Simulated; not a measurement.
Results of PBE (plane waves, PAW) for wurtzite ZnSe (metastable phase).

Run with plane-wave cutoff 520 eV, 12×12×6 k mesh (along the axes of the cell as run), Fermi–Dirac smearing 0.01 eV, scalar-relativistic PAW data made under PBE.

A third-order Birch–Murnaghan fit to the energies gives V0 = 23.575 Å³/atom, B0 = 56.3 GPa, B′ = 4.5.

```tsv
V (Å³/atom)	P (GPa)
22.630	?
23.102	?
23.573	0.006
24.045	?
24.516	-2.016
```

Question: Estimate the withheld pressures from this fit; the answers are the runs' own values.

Answer: 
- 22.630, P (GPa): 2.527
- 23.102, P (GPa): 1.197
- 24.045, P (GPa): -1.062

The formula P = (3/2) B0 (x^(7/3) − x^(5/3)) [1 + (3/4)(B′ − 4)(x^(2/3) − 1)] with x = V0/V meets the computed pressures within 0.01 GPa when these rounded values are put in.

Shape and atoms are relaxed at each volume.

Note: the volume lies 5 % above that of the published cell; the bulk modulus comes from volumes at which shape and atoms were relaxed.

Static lattice: no zero-point or thermal effects.

The program is a first-principles code.
